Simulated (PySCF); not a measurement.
The vertical singlet excitations below were computed for one of the candidates. Method used: TDDFT PBE0/def2-SVPD, vertical, gas phase, core orbitals frozen in the response in PySCF 2.14.0, density-fitted response routines. Geometries: GFN2-xTB, one conformer each.

| state | ν̃ (cm⁻¹) | f | main configurations (H = HOMO, L = LUMO) |
| --- | --- | --- | --- |
| S1 | 57600 | 0.113 | H→L (60%), H-1→L (36%) |
| S2 | 60790 | 0.021 | H→L+1 (76%), H→L+2 (17%) |
| S3 | 62950 | 0.278 | H-1→L (55%), H→L (31%) |
| S4 | 64160 | 0.020 | H→L+2 (47%), H→L+3 (27%), H→L+1 (11%) |
| S5 | 64660 | 0.025 | H-3→L (45%), H-2→L (39%), H→L+2 (8%) |
| S6 | 65860 | 0.0099 | H→L+3 (64%), H→L+2 (16%) |

Question: Which candidate is it? All have the formula C4H7FO.
A. `C=CCOCF`
B. `CC(C)(F)C=O`
C. `CC(=O)CCF`
D. `CC[C@@H](F)C=O`

Answer: A. Its S1, at 7.14 eV, is the highest among the candidates; the nearest of the others has S1 at 4.43 eV. S1 is HOMO→LUMO (60%), HOMO-1→LUMO (36%). Löwdin shares by element: HOMO carbon 76% or more, oxygen 7% (atoms not listed hold the other 17%); LUMO carbon 76% or more, hydrogen 6% or more (atoms not listed hold the other 18%). At the same level the other candidates give, for their lowest levels:
- `CC[C@@H](F)C=O`: 4.20 eV (f 0.000); 7.23 eV (f 0.054); 7.68 eV (f 0.007); 7.77 eV (f 0.000); 7.82 eV (f 0.016); T1 3.56 eV; HOMO -7.86, LUMO -1.31 eV
- `CC(=O)CCF`: 4.43 eV (f 0.000); 6.99 eV (f 0.026); 7.65 eV (f 0.016); 7.86 eV (f 0.014); 7.96 eV (f 0.002); T1 3.83 eV; HOMO -7.42, LUMO -0.69 eV
- `CC(C)(F)C=O`: 4.20 eV (f 0.000); 7.26 eV (f 0.033); 7.42 eV (f 0.006); 7.84 eV (f 0.009); 8.05 eV (f 0.039); T1 3.57 eV; HOMO -7.79, LUMO -1.25 eV

Shape of the structure used: `[CH2:1]=[CH:2][CH2:3][O:4][CH2:5][F:6]`: C1–C2–C3–O4 -137°, C2–C3–O4–C5 178°, C3–O4–C5–F6 68°.
Triplets come from the Tamm–Dancoff approximation.

Timing: 4 timed runs behind this (TDDFT PBE0/def2-SVPD; inputs of 13 atoms) needed 14 to 40 s of wall time each, on one thread of various Arm Neoverse and Intel Xeon processors. The hosts were shared with other jobs.
